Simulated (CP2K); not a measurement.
# GFN1-xTB run of BH2F (SMILES BF)

Aim: the vertical ionisation energy of BH2F at GFN1-xTB, from 2 runs. 

Program for the calculation: CP2K 2026.2.

**1. The molecule**

BH2F: 4 atoms, total charge 0, spin state singlet. As SMILES, `BF`. Geometry: relaxed at PBE0-D4/def2-TZVP.

Bond lengths: B1–F2 1.317 Å, B1–H3 1.197 Å, B1–H4 1.198 Å. Angles: F2–B1–H3 117.8°, F2–B1–H4 117.8°, H3–B1–H4 124.4°.

**2. A single-point energy at GFN1-xTB**

gas.inp

```
&GLOBAL
    PROJECT gas
    RUN_TYPE ENERGY
    PRINT_LEVEL MEDIUM
&END GLOBAL

&FORCE_EVAL
    METHOD QUICKSTEP
    &DFT
        ! Quickstep
        &QS
            METHOD XTB
            EPS_DEFAULT 1.0E-10
            &XTB
                GFN_TYPE TBLITE
                &TBLITE
                    METHOD GFN1
                &END TBLITE
                CHECK_ATOMIC_CHARGES F
            &END XTB
        &END QS
        ! isolated system
        &POISSON
            PERIODIC NONE
            POISSON_SOLVER ANALYTIC
        &END POISSON
        &SCF
            SCF_GUESS ATOMIC
            EPS_SCF 1.0E-06
            MAX_SCF 150
            ADDED_MOS 8
            &DIAGONALIZATION
                ALGORITHM STANDARD
            &END DIAGONALIZATION
            &MIXING
                METHOD DIRECT_P_MIXING
                ALPHA 0.4
            &END MIXING
            &SMEAR ON
                METHOD FERMI_DIRAC
                ELECTRONIC_TEMPERATURE [K] 300
            &END SMEAR
        &END SCF
        ! extra output
        &PRINT
            &MOMENTS
                PERIODIC F
                REFERENCE COM
                MAX_MOMENT 1
            &END MOMENTS
            &MO ON
                ENERGIES T
                OCCUPATION_NUMBERS T
                NDIGITS 6
                &EACH
                    QS_SCF 0
                &END EACH
                ADD_LAST NUMERIC
            &END MO
            &HIRSHFELD OFF
            &END HIRSHFELD
        &END PRINT
    &END DFT
    &SUBSYS
        ! box in angstrom
        &CELL
            ABC 14.1 13.5 13.5
            PERIODIC NONE
        &END CELL
        &COORD
            UNIT bohr
            B     -0.0515895    -0.0075589    -0.0582036
            F      2.0053774    -0.5606817     1.2281330
            H     -1.9133477    -1.2266212     0.3518670
            H      0.0646286     1.6811004    -1.5601579
        &END COORD
        &TOPOLOGY
            &CENTER_COORDINATES
            &END CENTER_COORDINATES
        &END TOPOLOGY
    &END SUBSYS
&END FORCE_EVAL
```

The run is started by

```console
OMP_NUM_THREADS=1 cp2k.psmp gas.inp > gas.out
```

Standard output, shortened:

```text
CP2K| version string:                                       CP2K version 2026.2
[...]
 GLOBAL| Method name                                                        CP2K
[...]
 GLOBAL| Run type                                                         ENERGY
[...]
                             - Atoms:                                          4
[...]
                             - Spherical basis functions:                     12
[...]
 Number of electrons:                                                         12
[...]
  *** SCF run converged in    10 steps ***
[...]
  Fermi energy:                                                -0.30498821655209
[...]
 TB_DIPOLE| Moment [Debye]         -1.01218625       0.27205497      -0.63284211
 TB_DIPOLE| Derivative [a.u.]       0.00000000       0.00000000       0.00000000
[...]
 ENERGY| Total FORCE_EVAL ( QS ) energy [hartree]             -7.618105320166014
[...]
```

It took 0.22 s on 1 thread of Arm Neoverse V2, shared host.

**3. The doublet cation**

mol.inp

```
&FORCE_EVAL
  METHOD QS
  &DFT
    CHARGE 1
    MULTIPLICITY 2
    SPIN_POLARIZED T
    &QS
      METHOD XTB
      EPS_DEFAULT 1.0E-10
      &XTB
        GFN_TYPE TBLITE
        &TBLITE
          METHOD GFN1
        &END
        CHECK_ATOMIC_CHARGES F
      &END
    &END
    &POISSON
      PERIODIC NONE
      POISSON_SOLVER ANALYTIC
    &END
    &SCF
      SCF_GUESS ATOMIC
      EPS_SCF 1.0E-06
      MAX_SCF 150
      ADDED_MOS 8
      &DIAGONALIZATION
        ALGORITHM STANDARD
      &END
      &MIXING
        METHOD DIRECT_P_MIXING
        ALPHA 0.4
      &END
      &SMEAR ON
        METHOD FERMI_DIRAC
        ELECTRONIC_TEMPERATURE [K] 300
        FIXED_MAGNETIC_MOMENT 1.0
      &END
    &END
    ! extra output
    &PRINT
      &MOMENTS
        PERIODIC F
        REFERENCE COM
        MAX_MOMENT 1
      &END
      &MO ON
        ENERGIES T
        OCCUPATION_NUMBERS T
        NDIGITS 6
        &EACH
          QS_SCF 0
        &END
        ADD_LAST NUMERIC
      &END
      &HIRSHFELD OFF
      &END
    &END
  &END
  &SUBSYS
    &CELL
      ABC [angstrom] 14.1 13.5 13.5
      PERIODIC NONE
    &END
    &COORD
      UNIT bohr
      B     -0.0515895    -0.0075589    -0.0582036
      F      2.0053774    -0.5606817     1.2281330
      H     -1.9133477    -1.2266212     0.3518670
      H      0.0646286     1.6811004    -1.5601579
    &END
    &TOPOLOGY
      &CENTER_COORDINATES
      &END
    &END
  &END
&END

&GLOBAL
  PROJECT_NAME mol
  RUN_TYPE ENERGY
  PRINT_LEVEL MEDIUM
&END
```

The run is started by

```console
OMP_NUM_THREADS=1 cp2k.psmp mol.inp > mol.out
```

Standard output, shortened:

```text
CP2K| version string:                                       CP2K version 2026.2
[...]
 GLOBAL| Method name                                                        CP2K
[...]
 GLOBAL| Run type                                                         ENERGY
[...]
 *** WARNING in qs_environment.F:2191 :: More ADDED_MOs requested for beta ***
 *** spin than available.                                                  ***
[...]
                             - Atoms:                                          4
[...]
                             - Spherical basis functions:                     12
[...]
 Number of electrons:                                                          6
[...]
  *** SCF run converged in    18 steps ***
[...]
  Fermi energy:                                                -0.72496552507513
[...]
 TB_DIPOLE| Moment [Debye]         -4.36269244       1.17341533      -2.72853941
 TB_DIPOLE| Derivative [a.u.]       0.00000000       0.00000000       0.00000000
[...]
 ENERGY| Total FORCE_EVAL ( QS ) energy [hartree]             -7.000941830510891
[...]
```

It took 0.24 s on 1 thread of Arm Neoverse V2, shared host.

**4. Summary of results**

Level: GFN1-xTB.

```
                                               quantity         value
                             singlet BH2F: total energy   -7.61811 Eh
singlet BH2F: dipole moment (from atomic charges alone)        1.22 D
                              singlet BH2F: HOMO energy     -12.61 eV
                              singlet BH2F: LUMO energy      -7.39 eV
                            singlet BH2F: HOMO–LUMO gap       5.23 eV
                        singlet BH2F: dispersion energy  -0.92 kJ/mol
                           doublet cation: total energy   -7.00094 Eh
     doublet cation: HOMO energy (highest over α and β)     -21.73 eV
      doublet cation: LUMO energy (lowest over α and β)     -21.01 eV
                      doublet cation: dispersion energy  -0.92 kJ/mol
     vertical ionisation energy (to the doublet cation)     16.794 eV
```

What this shows: Removing an electron at fixed nuclei costs 16.79 eV (1620 kJ/mol). No empirical shift is applied, and without it xTB methods put this difference several eV too high. The dipole (singlet BH2F) comes from point charges on the atoms alone, without atomic dipoles, so it is partial.
